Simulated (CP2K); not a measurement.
# C5H11Cl (SMILES CC(C)CCCl) at IPEA1-xTB

Aim: the energy change on altering one bond length of C5H11Cl at IPEA1-xTB, from 2 runs. 

Program for the calculation: CP2K 2026.2.

1 further run of the same task is left out (set aside as unsound or not needed).

## (1) The molecule

C5H11Cl has 17 atoms, charge 0, and is taken as a singlet. SMILES: `CC(C)CCCl`. Geometry: relaxed at GFN2-xTB. This is one conformer, not always the lowest.

Bond lengths: C1–C2 1.527 Å, C2–C3 1.527 Å, C2–C4 1.534 Å, C4–C5 1.519 Å, C5–Cl6 1.788 Å, C1–H7 1.088 Å, C1–H8 1.088 Å, C1–H9 1.087 Å, C2–H10 1.095 Å, C3–H11 1.088 Å, C3–H12 1.087 Å, C3–H13 1.087 Å, C4–H14 1.093 Å, C4–H15 1.092 Å, C5–H16 1.090 Å, C5–H17 1.089 Å. Some angles: C1–C2–C3 110.0°, C1–C2–C4 109.5°, C3–C2–C4 111.7°, C2–C4–C5 114.3°, C4–C5–Cl6 111.2°, C1–C2–H10 108.5°, C3–C2–H10 108.7°, C4–C2–H10 108.3°, C2–C1–H7 110.8°, C2–C1–H8 110.4°.

## (2) A single-point energy at IPEA1-xTB

mol.inp

```
&GLOBAL
 PROJECT_NAME mol
 RUN_TYPE ENERGY
 PRINT_LEVEL MEDIUM
&END

&FORCE_EVAL
 METHOD QUICKSTEP
 &DFT
  ! Quickstep
  &QS
   METHOD XTB
   EPS_DEFAULT 1.0E-10
   &XTB
    GFN_TYPE TBLITE
    &TBLITE
     METHOD IPEA1
    &END
    CHECK_ATOMIC_CHARGES F
   &END
  &END
  ! no periodic images
  &POISSON
   PERIODIC NONE
   POISSON_SOLVER ANALYTIC
  &END
  ! self-consistent field
  &SCF
   SCF_GUESS ATOMIC
   EPS_SCF 1.0E-07
   MAX_SCF 150
   ADDED_MOS 2
   &DIAGONALIZATION
    ALGORITHM STANDARD
   &END
   &MIXING
    METHOD DIRECT_P_MIXING
    ALPHA 0.4
   &END
  &END
  ! extra output
  &PRINT
   &MOMENTS
    PERIODIC F
    REFERENCE COM
    MAX_MOMENT 1
   &END
   &MO ON
    ENERGIES T
    OCCUPATION_NUMBERS T
    NDIGITS 6
    &EACH
     QS_SCF 0
    &END
    ADD_LAST NUMERIC
   &END
   &HIRSHFELD OFF
   &END
  &END
 &END
 &SUBSYS
  &CELL
   ABC 13.7 15.1 13.3
   PERIODIC NONE
  &END
  &COORD
   UNIT bohr
   C     -1.7606767    -3.1681070    -0.2722717
   C     -0.5233974    -0.7231415     0.6342866
   C      2.0793223    -1.2872247     1.7446330
   C     -0.3662100     1.1562100    -1.5665641
   C      0.4607908     3.7990865    -0.8093130
   Cl    -1.7743017     5.2254518     1.2853728
   H     -3.6401605    -2.8029930    -1.0194128
   H     -0.6297323    -4.0384581    -1.7531178
   H     -1.9329064    -4.5036331     1.2794391
   H     -1.7106746     0.1051444     2.1116367
   H      3.3525631    -1.9752551     0.2832322
   H      1.9266136    -2.7303519     3.1995331
   H      2.9070980     0.3849372     2.6028899
   H      0.9817694     0.4551216    -2.9670212
   H     -2.2154015     1.2795903    -2.4746531
   H      0.5786530     5.0332288    -2.4544519
   H      2.2666320     3.7903938     0.1757823
  &END
  &TOPOLOGY
   &CENTER_COORDINATES
   &END
  &END
 &END
&END
```

Command:

```sh
$ OMP_NUM_THREADS=1 cp2k.psmp -i mol.inp -o mol.out
```

Log:

```text
CP2K| version string:                                       CP2K version 2026.2
[...]
 GLOBAL| Method name                                                        CP2K
[...]
 GLOBAL| Run type                                                         ENERGY
[...]
                             - Atoms:                                         17
[...]
                             - Spherical basis functions:                     56
[...]
 Number of electrons:                                                         38
[...]
  *** SCF run converged in    14 steps ***
[...]
  Fermi energy:                                                -0.23972766116752
[...]
 TB_DIPOLE| Moment [Debye]          1.08605475      -1.21001641      -1.08774421
 TB_DIPOLE| Derivative [a.u.]       0.00000000       0.00000000       0.00000000
[...]
 ENERGY| Total FORCE_EVAL ( QS ) energy [hartree]            -22.694821732017356
[...]
```

Run time: 1.1 s. Hardware: 1 thread of Intel Xeon Platinum 8488C (Sapphire Rapids), shared host; peak memory 0.19 GiB.

## (3) The distorted shape at the same level

gas.inp

```
&force_eval
  method QS
  &dft
    &qs
      method XTB
      eps_default 1.0E-10
      &xtb
        gfn_type TBLITE
        &tblite
          method IPEA1
        &end
        check_atomic_charges F
      &end
    &end
    &poisson
      periodic NONE
      poisson_solver ANALYTIC
    &end
    &scf
      scf_guess ATOMIC
      eps_scf 1.0E-07
      max_scf 150
      added_mos 2
      &diagonalization
        algorithm STANDARD
      &end
      &mixing
        method DIRECT_P_MIXING
        alpha 0.4
      &end
    &end
    &print
      &moments
        periodic F
        reference COM
        max_moment 1
      &end
      &mo ON
        energies T
        occupation_numbers T
        ndigits 6
        &each
          qs_scf 0
        &end
        add_last NUMERIC
      &end
      &hirshfeld OFF
      &end
    &end
  &end
  &subsys
    &cell
      abc 14.1 15.1 13.3
      periodic NONE
    &end
    &coord
      UNIT bohr
      C     -2.5246023    -2.7552982     0.6045461
      C     -1.2873230    -0.3103327     1.5111044
      C      1.3153968    -0.8744160     2.6214508
      C     -1.1301356     1.5690188    -0.6897463
      C     -0.3031347     4.2118953     0.0675048
      Cl    -2.5382272     5.6382606     2.1621906
      H     -4.4040861    -2.3901842    -0.1425950
      H     -1.3936579    -3.6256493    -0.8763000
      H     -2.6968319    -4.0908243     2.1562569
      H     -2.4746001     0.5179531     2.9884545
      H      3.3525631    -1.9752551     0.2832322
      H      1.1626880    -2.3175431     4.0763509
      H      2.1431724     0.7977460     3.4797077
      H      0.2178438     0.8679304    -2.0902034
      H     -2.9793271     1.6923990    -1.5978352
      H     -0.1852725     5.4460376    -1.5776341
      H      1.5027064     4.2032025     1.0526001
    &end
    &topology
      &center_coordinates
      &end
    &end
  &end
&end

&global
  project_name gas
  run_type ENERGY
  print_level MEDIUM
&end
```

Command:

```sh
$ OMP_NUM_THREADS=1 cp2k.psmp -i gas.inp > gas.out 2>&1
```

Log:

```text
CP2K| version string:                                       CP2K version 2026.2
[...]
 GLOBAL| Method name                                                        CP2K
[...]
 GLOBAL| Run type                                                         ENERGY
[...]
                             - Atoms:                                         17
[...]
                             - Spherical basis functions:                     56
[...]
 Number of electrons:                                                         38
[...]
  *** SCF run converged in    14 steps ***
[...]
  Fermi energy:                                                -0.27241104616409
[...]
 TB_DIPOLE| Moment [Debye]          0.73103595      -1.02429679      -0.78499763
 TB_DIPOLE| Derivative [a.u.]       0.00000000       0.00000000       0.00000000
[...]
 ENERGY| Total FORCE_EVAL ( QS ) energy [hartree]            -22.568091681137339
[...]
```

Wall time 1.1 s (1 thread of Intel Xeon Platinum 8488C (Sapphire Rapids), shared host); peak memory 0.19 GiB.

## (4) Summary of results

Level: IPEA1-xTB.

| quantity | value |
| --- | --- |
| first shape: total energy | -22.69482 Eh |
| first shape: dipole moment (from atomic charges alone) | 1.96 D |
| first shape: HOMO energy | -12.44 eV |
| first shape: LUMO energy | -5.65 eV |
| first shape: HOMO–LUMO gap | 6.79 eV |
| distorted shape: total energy | -22.56809 Eh |
| distorted shape: dipole moment (from atomic charges alone) | 1.48 D |
| distorted shape: HOMO energy | -12.40 eV |
| distorted shape: LUMO energy | -6.53 eV |
| distorted shape: HOMO–LUMO gap | 5.86 eV |
| energy change with the C3–H11 bond stretched from 1.088 to 1.741 Å | 3.449 eV |

**Reading.** One bond (distorted shape) is far stretched, which a spin-restricted single reference describes badly. With the C3–H11 bond stretched from 1.088 to 1.741 Å the energy rises by 3.45 eV (80 kcal/mol). The first shape isn't relaxed at this level, so the change isn't measured from a minimum. A restricted reference can't describe the breaking bond well at this length. The dipole (first shape) comes from point charges on the atoms alone, without atomic dipoles, so it is partial. The dipole (distorted shape) comes from point charges on the atoms alone, without atomic dipoles, so it is partial.
